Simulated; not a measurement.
C6H8 can be A, `CC=C=C=CC`, or B, `C=C1C=CCC1`.

Computed with an electronic-structure code on PBE0-D4/def2-TZVP structures; ΔE is electronic, products minus reactants. CBS: MP2 limit from def2 TZ/QZ plus the TZ coupled-cluster correction, frozen cores. Functionals use def2-TZVPP. B3LYP here is the variant with VWN-RPA as its local correlation; programs differ in this.

Problem. Which is lower in electronic energy at CCSD(T)/CBS, and by how much? (An estimate is asked.)

Solution. Computed: B, by 37.2 kcal/mol.

Problem. Give E(B) − E(A) in kcal/mol with B3LYP-D4, PBE0-D4, r2SCAN-D4, B3LYP, MP2/def2-TZVPP, ωB97M-V, CCSD(T)/def2-TZVPP. (An estimate is asked.)

Solution. The calculation gave: B3LYP-D4 -31.3, PBE0-D4 -37.2, r2SCAN-D4 -32.8, B3LYP -28.7, MP2/def2-TZVPP -38.9, ωB97M-V -37.4, CCSD(T)/def2-TZVPP -37.1. None reverses the order clearly.

Largest T1 diagnostic: 0.013.

From PBE to PBE0 (25 % exact exchange), in def2-TZVPP and without D4, E(B) − E(A) moves by −5.6 kcal/mol. The D4 term adds −2.6 kcal/mol with B3LYP and −1.3 kcal/mol with PBE0; it sums over pairs of atoms, weighted by their polarisabilities, and B3LYP, whose exchange is more repulsive, gets the larger term.

Wall-clock times of runs on species here (14 atoms): B97M-V/def2-TZVPP single point, 6.5 s on 4 threads; CCSD(T)/def2-TZVPP single point (2 runs), 16 s to 7.3 min each on 2 to 4 threads, plus one NVIDIA H100 GPU for one of the runs. They ran on AMD EPYC 7R13 or Intel Xeon Platinum 8488C. The hosts and some GPUs were shared, and the program was a development build.
